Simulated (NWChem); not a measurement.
**C3H4F2 (SMILES C/C(F)=C\F): levels of theory compared**

Aim: a comparison of 3 runs (HF/6-31G*, MP2/6-31G*, CCSD(T)/6-31G*) of C3H4F2. 

The calculation is run with NWChem 7.3.0.

### Step 1. The molecule

The species is C3H4F2 (9 atoms), meant as a singlet with charge 0. SMILES: `C/C(F)=C\F`. One bond was lengthened or shortened from a relaxed shape.

Bond lengths: C1–C2 1.476 Å, C2–F3 1.346 Å, C2–C4 1.521 Å, C4–F5 1.339 Å, C1–H6 1.089 Å, C1–H7 1.093 Å, C1–H8 1.093 Å, C4–H9 1.082 Å. Some angles: C1–C2–F3 114.4°, C1–C2–C4 128.4°, F3–C2–C4 117.1°, C2–C4–F5 120.9°, C2–C1–H6 110.3°, C2–C1–H7 110.4°, C2–C1–H8 110.3°, C2–C4–H9 124.5°, F5–C4–H9 114.6°, H6–C1–H7 109.0°.

### Step 2. The energy at HF/6-31G(d) (spherical functions) (run 1)

test.nw reads:

```
start test
title "C3H4F2 energy"
memory total 2200 mb

geometry units angstrom noautosym nocenter noautoz
  C      0.014583    -1.035830    -0.820196
  C      0.561783     0.063570    -0.002196
  F      1.902083     0.176370    -0.045896
  C     -0.190800     1.061800     0.864700
  F     -1.525900     1.018200     0.962800
  H     -1.070717    -1.064330    -0.736396
  H      0.422483    -1.994930    -0.489896
  H      0.287183    -0.900330    -1.870396
  H      0.276900     1.847900     1.441900
end

basis spherical bse
  * library 6-31G*
end

scf
  singlet
  rhf
  thresh 1e-08
  maxiter 80
  print low
end

task scf energy
```

Launch:

```sh
$ nwchem test.nw > test.out
```

Output:

```text
[...]
  functions       =    78
[...]
  wavefunction    = RHF
[...]
         Total SCF energy =   -314.721774122230
      One-electron energy =   -765.854416822934
      Two-electron energy =    284.111637524495
 Nuclear repulsion energy =    167.021005176209
        Time for solution =      7.7s
 Task  times  cpu:        7.8s     wall:        7.8s
[...]
```

Wall time 8.7 s (1 thread of Intel Xeon 6975P-C (Granite Rapids), shared host); peak memory 0.097 GiB.

### Step 3. The energy at MP2/6-31G(d) (spherical functions) (run 2)

struct.nw reads:

```
start struct
title "C3H4F2"
memory stack 880 mb heap 220 mb global 1100 mb

geometry noautosym nocenter noautoz
 C      0.014583    -1.035830    -0.820196
 C      0.561783     0.063570    -0.002196
 F      1.902083     0.176370    -0.045896
 C     -0.190800     1.061800     0.864700
 F     -1.525900     1.018200     0.962800
 H     -1.070717    -1.064330    -0.736396
 H      0.422483    -1.994930    -0.489896
 H      0.287183    -0.900330    -1.870396
 H      0.276900     1.847900     1.441900
end

basis spherical bse
 * library 6-31G*
end

scf
 thresh 1e-08
 maxiter 80
end

mp2
 freeze core 5
 tight
end

task mp2 energy
```

Launch:

```sh
$ nwchem struct.nw > struct.out
```

Output:

```text
[...]
  functions       =    78
[...]
  wavefunction    = RHF
[...]
         Total SCF energy =   -314.721774122230
      One-electron energy =   -765.854416822934
      Two-electron energy =    284.111637524495
 Nuclear repulsion energy =    167.021005176209
        Time for solution =      7.5s
[...]
          Total MP2 energy          -315.450440227072
[...]
```

Run time: 9.6 s. Hardware: 1 thread of Intel Xeon 6975P-C (Granite Rapids), shared host; peak memory 0.2 GiB.

### Step 4. A single-point energy at CCSD(T)/6-31G(d) (spherical functions) (run 3)

input.nw reads:

```
echo
start input
memory 2200 mb
geometry noautosym nocenter noautoz
C      0.014583    -1.035830    -0.820196
C      0.561783     0.063570    -0.002196
F      1.902083     0.176370    -0.045896
C     -0.190800     1.061800     0.864700
F     -1.525900     1.018200     0.962800
H     -1.070717    -1.064330    -0.736396
H      0.422483    -1.994930    -0.489896
H      0.287183    -0.900330    -1.870396
H      0.276900     1.847900     1.441900
end
basis spherical bse
* library 6-31G*
end
scf
nopen 0
rhf
thresh 1e-08
maxiter 80
end
ccsd
freeze core 5
maxiter 60
end
task ccsd(t) energy
```

Launch:

```sh
$ nwchem input.nw > input.out
```

Output:

```text
[...]
  functions       =    78
[...]
  wavefunction    = RHF
[...]
         Total SCF energy =   -314.721774122230
      One-electron energy =   -765.854416822934
      Two-electron energy =    284.111637524495
 Nuclear repulsion energy =    167.021005176209
        Time for solution =      7.3s
[...]
 Total MP2 energy:           -315.450440227072136
[...]
             energy      energy      error      ampl     ampl      Block
                                                time     time      time
[...]
 Total CCSD energy:           -315.481410224542003
[...]
 Total CCSD+T(CCSD) energy:           -315.507760370113203
[...]
 Total CCSD(T) energy:                -315.505324462694773
[...]
```

It took 78 s on 1 thread of Intel Xeon 6975P-C (Granite Rapids), shared host; peak memory 0.23 GiB.

### Step 5. Overview of the runs

| run | level | module | frozen core orbitals | energy (Eh) | wall time |
| --- | --- | --- | --- | --- | --- |
| 1 | HF/6-31G* (spherical functions) | scf | – | -314.721774 | 8.7 s |
| 2 | MP2/6-31G* (spherical functions) | mp2 | 5 | -315.450440 | 9.6 s |
| 3 | CCSD(T)/6-31G* (spherical functions) | ccsd(t) | 5 | -315.505324 | 78 s |

### Step 6. Summary of results

```
                                          quantity          value
                               run 3: total energy  -315.50532 Eh
        run 3: HOMO energy (Hartree–Fock orbitals)       -8.79 eV
        run 3: LUMO energy (Hartree–Fock orbitals)        3.91 eV
      run 3: HOMO–LUMO gap (Hartree–Fock orbitals)       12.70 eV
run 3: correlation energy (5 core orbitals frozen)     -783.6 mEh
                             run 3: (T) correction     -23.91 mEh
```

**Reading.** Below the HF energy at the same shape and in the same basis (6-31G*): MP2 -728.7 mEh; CCSD(T) -783.6 mEh. All runs together took 96 s, the longest 78 s.
